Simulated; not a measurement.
# Anti-La2O3-type Mg3Sb2: elastic constant C13 by level of theory

No measured value is used here.

| level (code) | value (GPa) | cell (Å³/atom) |
|---|---|---|
| LDA | 24.4 | 24.94 |
| PBE | 20.8 | 26.60 |
| PBEsol | ? | 25.76 |
| r²SCAN | 21.4 | 26.18 |

Q: What belongs in the gaps?

A: 
- PBEsol, value (GPa): 23.4

Each level is taken at its own relaxed cell. Cutoffs differ between the levels. The program's density-functional and Hartree–Fock values are scalar-relativistic unless marked +SOC, with PAW data made under PBE.
